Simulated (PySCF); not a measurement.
PySCF input (CCSD(T)/cc-pVDZ):

```python
from pyscf import gto, scf, mp, cc as ccmod

mol = gto.M(
    atom='''
    Si    0.00000000    0.00000000    0.00000000
    ''',
    basis='cc-pvdz',
    charge=0,
    spin=2,
    symmetry='D2h',
    verbose=4,
)

mf = scf.UHF(mol)
mf.conv_tol = 1e-10
mf.max_cycle = 100
mf.kernel()
mp2 = mp.MP2(mf, frozen=5).run()
cc = ccmod.CCSD(mf, frozen=5)
cc.max_cycle = 100
cc.kernel()
et = cc.ccsd_t()
print(f'E(CCSD(T)) = {cc.e_tot + et:.9f}')
```

End of the output:

```
Extra cycle  E= -288.850076566701  delta_E= -1.14e-13  |g|= 7.54e-08  |ddm|= 5.09e-07
converged SCF energy = -288.850076566701  <S^2> = 2.0109501  2S+1 = 3.0072912

******** <class 'pyscf.mp.ump2.UMP2'> ********
nocc = (np.int64(3), np.int64(1)), nmo = (13, 13)
frozen orbitals 5
E(UMP2) = -288.895013376093  E_corr = -0.0449368093919043
E(SCS-UMP2) = -288.897409444706  E_corr = -0.0473328780054781
E_corr(same-spin) = -0.00760533838246961
E_corr(oppo-spin) = -0.0373314710094347

******** <class 'pyscf.cc.uccsd.UCCSD'> ********
CC2 = 0
CCSD nocc = (np.int64(3), np.int64(1)), nmo = (13, 13)
frozen orbitals 5
max_cycle = 100
direct = 0
conv_tol = 1e-07
conv_tol_normt = 1e-06
diis_space = 6
diis_start_cycle = 0
diis_start_energy_diff = 1e+09
Init t2, MP2 energy = -0.0449368097726073
Init E_corr(UCCSD) = -0.0449368097726133
cycle = 1  E_corr(UCCSD) = -0.0578852723178867  dE = -0.0129484625  norm(t1,t2) = 0.0556168
cycle = 2  E_corr(UCCSD) = -0.0617370707840973  dE = -0.00385179847  norm(t1,t2) = 0.0214278
cycle = 3  E_corr(UCCSD) = -0.0640035307329211  dE = -0.00226645995  norm(t1,t2) = 0.009855
cycle = 4  E_corr(UCCSD) = -0.06399664332303  dE = 6.88740989e-06  norm(t1,t2) = 0.00191408
cycle = 5  E_corr(UCCSD) = -0.0640206695857967  dE = -2.40262628e-05  norm(t1,t2) = 0.000314643
cycle = 6  E_corr(UCCSD) = -0.0640124967894846  dE = 8.17279631e-06  norm(t1,t2) = 4.48489e-05
cycle = 7  E_corr(UCCSD) = -0.0640158660475161  dE = -3.36925803e-06  norm(t1,t2) = 1.06093e-05
cycle = 8  E_corr(UCCSD) = -0.0640151240624782  dE = 7.41985038e-07  norm(t1,t2) = 2.76765e-06
cycle = 9  E_corr(UCCSD) = -0.0640151229420135  dE = 1.12046464e-09  norm(t1,t2) = 3.04063e-07
UCCSD converged
E(UCCSD) = -288.9140916896428  E_corr = -0.06401512294201354
UCCSD(T) correction = -0.000997463795468889
E(CCSD(T)) = -288.915089153
```
